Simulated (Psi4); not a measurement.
# HF/STO-3G run of CH3F (fluoromethane)

Aim: the energy change on altering one bond length of CH3F (fluoromethane) at HF/STO-3G, from 2 runs. 

Program for the calculation: Psi4 1.11.

4 further runs of the same task are left out: 3 that didn't finish, 1 set aside as unsound or not needed.

## Step 1: The structure to begin with

CH3F: 5 atoms, total charge 0, spin state singlet. SMILES: `CF`. The coordinates come from a PBE0-D4/def2-TZVP relaxation.

Bond lengths: C1–F2 1.376 Å, C1–H3 1.092 Å, C1–H4 1.092 Å, C1–H5 1.092 Å. Angles: F2–C1–H3 109.1°, F2–C1–H4 109.1°, F2–C1–H5 109.1°, H3–C1–H4 109.9°, H3–C1–H5 109.9°, H4–C1–H5 109.9°.

## Step 2: A single-point energy at HF/STO-3G

job.py

```python
import psi4

psi4.set_memory(1600000000)
psi4.set_num_threads(1)
psi4.core.set_output_file('psi4.out', False)

mol = psi4.geometry("""
0 1
C     -0.050700     0.032900     0.007800
F      1.094100    -0.710500    -0.168600
H     -0.918700    -0.626900    -0.058000
H     -0.104800     0.796000    -0.772000
H     -0.019800     0.508500     0.990700
units angstrom
symmetry c1
no_reorient
no_com
""")

psi4.set_options({
    'puream': True,
    'e_convergence': 1e-09,
    'd_convergence': 1e-08,
    'scf_type': 'pk',
})

energy_value = psi4.energy('scf/STO-3G')
print('E =', round(energy_value, 9))
for k, v in sorted(psi4.core.scalar_variables().items()):
    print(f'{k:45s} {v:18.10f}')
```

The run is started by

```sh
$ python job.py
```

psi4.out:

```text
[...]
  Running in c1 symmetry.
[...]
  Nuclear repulsion =   37.451250055602642
[...]
  Multiplicity = 1
[...]
  Nalpha       = 9
  Nbeta        = 9
[...]
    Number of basis functions: 13
[...]
   @RHF iter   1:  -137.11647589462819   -1.42160e+00   1.95827e-02 DIIS/ADIIS
[...]
   @RHF iter   8:  -137.16841639568094   -9.09495e-13   9.97631e-09 DIIS
[...]
    Orbital Energies [Eh]
    ---------------------
    Doubly Occupied:
       1A    -25.921729     2A    -11.111851     3A     -1.482073
       4A     -0.893819     5A     -0.605997     6A     -0.605970
       7A     -0.533745     8A     -0.416199     9A     -0.416188
[...]
  @RHF Final Energy:  -137.16841639568094
   => Energetics <=
    Nuclear Repulsion Energy =             37.4512500556026424
    One-Electron Energy =                -265.2641923584181995
    Two-Electron Energy =                  90.6445259071345930
    Total Energy =                       -137.1684163956809357
[...]
 Multipole Moments:
 ------------------------------------------------------------------------------------
     Multipole            Electronic (a.u.)      Nuclear  (a.u.)        Total (a.u.)
 ------------------------------------------------------------------------------------
 L = 1.  Multiply by 2.5417464519 to convert [e a0] to [Debye]
 Dipole X            :        -16.4374901           16.0615382           -0.3759518
 Dipole Y            :         10.6744714          -10.4303433            0.2441281
 Dipole Z            :          2.5332785           -2.4753523            0.0579263
 Magnitude           :                                                    0.4519887
[...]
```

The script printed:

```text
E = -137.168416396
CURRENT ENERGY                                   -137.1684163957
CURRENT REFERENCE ENERGY                         -137.1684163957
DD SOLVATION ENERGY                                 0.0000000000
HF KINETIC ENERGY                                 135.7715878032
HF POTENTIAL ENERGY                              -272.9400041989
HF TOTAL ENERGY                                  -137.1684163957
HF VIRIAL RATIO                                     2.0102880773
NUCLEAR REPULSION ENERGY                           37.4512500556
ONE-ELECTRON ENERGY                              -265.2641923584
PCM POLARIZATION ENERGY                             0.0000000000
PE ENERGY                                           0.0000000000
SCF ITERATION ENERGY                             -137.1684163957
SCF ITERATIONS                                      8.0000000000
SCF TOTAL ENERGY                                 -137.1684163957
TWO-ELECTRON ENERGY                                90.6445259071
```

Run time: 3 s. Hardware: 1 thread of AMD EPYC 7R43 (Zen 3), shared host; peak memory 0.17 GiB.

## Step 3: The distorted shape: energy and forces at HF/STO-3G

run.py

```python
import numpy as np
from ase.calculators.psi4 import Psi4
from ase import Atoms

mol = Atoms(['C', 'F', 'H', 'H', 'H'], positions=[
    [-0.034471, -0.196017, 0.241726],
    [1.110329, -0.939417, 0.065326],
    [-0.902471, -0.855817, 0.175926],
    [-0.104800, 0.796000, -0.772000],
    [-0.003571, 0.279583, 1.224626],
])
calc = Psi4(atoms=mol, method='scf', basis='STO-3G', memory='1600MB', num_threads=1, charge=0, multiplicity=1, label='ch3f')
calc.psi4.set_options({'puream': True, 'e_convergence': 1e-09, 'd_convergence': 1e-08, 'scf_type': 'pk'})
mol.calc = calc

forces = mol.get_forces()
print(f'energy: {mol.get_potential_energy():.6f} eV')
print('forces / eV A^-1')
print(np.round(forces, 5))
```

The run is started by

```sh
$ python run.py
```

ch3f.dat:

```text
[...]
  Running in c1 symmetry.
[...]
  Nuclear repulsion =   36.431437655042977
[...]
  Multiplicity = 1
[...]
  Nalpha       = 9
  Nbeta        = 9
[...]
    Number of basis functions: 13
[...]
   @RHF iter   1:  -137.05821314039088   -1.53940e+00   2.05200e-02 DIIS/ADIIS
[...]
   @RHF iter   9:  -137.11378661356659   -1.70530e-13   9.40089e-09 DIIS
[...]
    Orbital Energies [Eh]
    ---------------------
    Doubly Occupied:
       1A    -25.930449     2A    -11.119413     3A     -1.486922
       4A     -0.866629     5A     -0.606587     6A     -0.563237
       7A     -0.526564     8A     -0.420253     9A     -0.383305
[...]
  @RHF Final Energy:  -137.11378661356659
   => Energetics <=
    Nuclear Repulsion Energy =             36.4314376550429770
    One-Electron Energy =                -263.2837303941897744
    Two-Electron Energy =                  89.7385061255802157
    Total Energy =                       -137.1137866135665888
[...]
 Multipole Moments:
 ------------------------------------------------------------------------------------
     Multipole            Electronic (a.u.)      Nuclear  (a.u.)        Total (a.u.)
 ------------------------------------------------------------------------------------
 L = 1.  Multiply by 2.5417464519 to convert [e a0] to [Debye]
 Dipole X            :          2.7130733           -3.0752392           -0.3621659
 Dipole Y            :         -1.9941655            2.1897627            0.1955973
 Dipole Z            :         -0.1666338            0.2652844            0.0986506
 Magnitude           :                                                    0.4232663
[...]
  -Total Gradient:
     Atom            X                  Y                   Z
    ------   -----------------  -----------------  -----------------
       1       -0.007015587356    -0.084132578486     0.097001714582
       2       -0.002437822739    -0.001322103397     0.003525065981
       3        0.009168033529    -0.002925785151     0.003750728568
       4       -0.003908450886     0.097565393561    -0.102275978247
       5        0.004193827453    -0.009184926527    -0.002001530885
[...]
```

Standard output:

```text
energy: -3731.056177 eV
forces / eV A^-1
[[ 0.36076  4.32627 -4.98803]
 [ 0.12536  0.06799 -0.18127]
 [-0.47144  0.15045 -0.19287]
 [ 0.20098 -5.01701  5.25924]
 [-0.21566  0.47231  0.10292]]
```

Wall time 2.4 s (1 thread of AMD EPYC 7R43 (Zen 3), shared host); peak memory 0.19 GiB.

## Step 4: Outcome

Level: HF/STO-3G.

| quantity | value |
| --- | --- |
| first shape: total energy | -137.16842 Eh |
| first shape: dipole moment | 1.15 D |
| first shape: HOMO energy | -11.33 eV |
| first shape: LUMO energy | 16.28 eV |
| first shape: HOMO–LUMO gap | 27.60 eV |
| distorted shape: total energy | -137.11379 Eh |
| distorted shape: dipole moment | 1.08 D |
| distorted shape: HOMO energy | -10.43 eV |
| distorted shape: LUMO energy | 11.65 eV |
| distorted shape: HOMO–LUMO gap | 22.08 eV |
| distorted shape: largest force on an atom | 7.271 eV/Å |
| energy change with the C1–H4 bond stretched from 1.092 to 1.420 Å | 1.487 eV |

In words: With the C1–H4 bond stretched from 1.092 to 1.420 Å the energy rises by 1.49 eV (34 kcal/mol). The first shape isn't relaxed at this level, so the change isn't measured from a minimum. The minimal basis adds a large error of its own.
